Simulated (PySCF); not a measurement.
**XPS shifts beside NMR shieldings**

Compound: C3H4F2.
Cartesian coordinates in Å at the PBE0-D3(BJ)/def2-SVP level; atoms count from 1:
```xyz
9
C3H4F2 angstrom
C     -1.0989   -0.1308    0.3511
C      0.2113    0.4385   -0.0441
F      0.2903    1.7676    0.0552
C      1.2674   -0.2566   -0.4682
F      2.4137    0.3251   -0.8038
H     -1.9044    0.2812   -0.2777
H     -1.3309    0.1284    1.3966
H     -1.1018   -1.2244    0.2537
H      1.2576   -1.3434   -0.5711
```

Binding energies: delta-SCF UKS SCAN, pcX-2 on the ionised atom, pcseg-1 elsewhere, spin-free X2C in PySCF. Shieldings: GIAO HF/pcSseg-2, non-relativistic, same geometry.

```
atom  C 1s (eV)
  C1     291.70
  C2     293.16
  C4     292.80
```

Problem. What are the absolute isotropic shieldings of these atoms?

Solution. 
| atom | environment | C 1s (eV) | isotropic shielding (ppm) |
| --- | --- | --- | --- |
| C1 | allylic carbon | 291.70 | 177.3 |
| C4 | vinylic C–F carbon | 292.80 | 53.8 |
| C2 | vinylic C–F carbon | 293.16 | 38.0 |

Problem. Among the listed atoms, is the one with the highest binding energy also the least shielded?

Solution. Yes: C2 has both (293.16 eV, 38.0 ppm).

By binding energy: C1 < C4 < C2. By shielding: C2 < C4 < C1.

Isolated species at its PBE0-D3(BJ)/def2-SVP geometry, gas phase.

Timing: of two timed runs behind this (inputs of 9 atoms), the shorter took 7.4 s of wall time and the longer 24 s, on one thread (processor not recorded). For example: HF/pcSseg-2 NMR shielding, 7.4 s.
